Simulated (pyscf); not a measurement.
Structures and frequencies: ωB97X-D3(BJ)/def2-SVP in PySCF.

Problem. Estimate by transition-state theory the rate constant of `[CH3][In]([CH3])[CH3]` + `[OH][SiH3]` → `[CH4]` + `[CH3][In]([CH3])[O][SiH3]` (singlet surface; C–In, H–O broken, C–H, In–O formed) at 900 K, with ωB97M-D3(BJ)/def2-TZVP energies (ideal gas, 1 atm, RRHO with modes under 100 cm⁻¹ raised to 100, one conformer, symmetry numbers of 1 for the reactants and the saddle, so that the three equivalent methyl groups are not counted, R ln 2 for chiral ones without a mode under 150 cm⁻¹; no tunnelling).

Solution. The electronic barrier is 7.7 kcal/mol and the thermal terms add +34.7, so ΔG‡ = 42.4 kcal/mol. With k_BT/h = 1.88e+13 s⁻¹ and RT = 1.788 kcal/mol, and a volume of 1.23e-19 cm³ per molecule at 1 atm, k = 1.2e-16 cm³ molecule⁻¹ s⁻¹. Wigner's tunnelling factor for 1337i cm⁻¹ would be 1.19. A shift of 1 kcal/mol in the barrier changes k by a factor 1.7. On the reactant side the descent ends in an adduct with a In–O contact, 12.6 kcal/mol under the separated species and 17.8 kcal/mol under the saddle at ωB97X-D3(BJ)/def2-TZVP. On the product side the descent ends in a complex (not fully relaxed), 4.4 kcal/mol under the separated species and 35.2 kcal/mol under the saddle at ωB97X-D3(BJ)/def2-TZVP. What is counted as formed (In–O) is already present as a longer contact in the reactant adduct; forming that adduct is a step of its own. At ωB97X-D3(BJ)/def2-TZVP the barrier from the zero used here is 5.2 kcal/mol. One saddle was located; it need not be the lowest between these sides. Elements past Kr carry the def2 core potentials, without spin-orbit coupling.
